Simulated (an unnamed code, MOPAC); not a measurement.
Molecule: C₄H₅ (charge 0, doublet). SMILES: [CH]1C=CC1

Atoms: C1, C2, C3, C4, H5, H6, H7, H8, H9. Bonds: C1-C2, C1-C3, C1-H5, C2-C4, C2-H6, C3-C4, C3-H7, C4-H8, C4-H9.

Bond lengths (Å) and angles (degrees) optimised at AM1 with MOPAC; PM7 with MOPAC; HF/6-31G* with the unnamed code; PBE/6-31G* with the unnamed code; B3LYP/LANL2DZ with the unnamed code; B3LYP/6-31G* with the unnamed code, each started from the B3LYP-D3(BJ)/def2-TZVP structure (unnamed code) of the last column. A row stands for all coordinates that are equal there; 8 of 13 kinds are shown. 6-31G* holds six Cartesian d functions. No wavenumbers were computed at PBE/6-31G*, B3LYP/LANL2DZ, so these may be saddle points.

```
coordinate    AM1    PM7  HF/6-31G*  PBE/6-31G*  B3LYP/LANL2DZ  B3LYP/6-31G*  B3LYP-D3(BJ)/def2-TZVP
----------  -----  -----  ---------  ----------  -------------  ------------  ----------------------
C1-C2       1.417  1.404      1.400       1.405          1.418         1.398                   1.394
C1-H5       1.081  1.060      1.074       1.095          1.084         1.086                   1.082
C2-C4       1.526  1.532      1.529       1.534          1.554         1.533                   1.531
C2-H6       1.076  1.049      1.072       1.092          1.083         1.084                   1.079
C4-H8       1.110  1.093      1.086       1.106          1.098         1.098                   1.093
C2-C1-C3     92.6   93.3       93.3        93.3           93.7          93.6                    93.8
C1-C2-C4     91.5   91.5       91.6        91.6           91.4          91.5                    91.4
C2-C4-C3     84.4   83.6       83.5        83.5           83.4          83.3                    83.3
```

Mean signed difference of all 9 bond lengths from B3LYP-D3(BJ)/def2-TZVP: AM1 0.007 Å, PM7 -0.006 Å, HF/6-31G* -0.003 Å, PBE/6-31G* 0.010 Å, B3LYP/LANL2DZ 0.013 Å, B3LYP/6-31G* 0.004 Å.
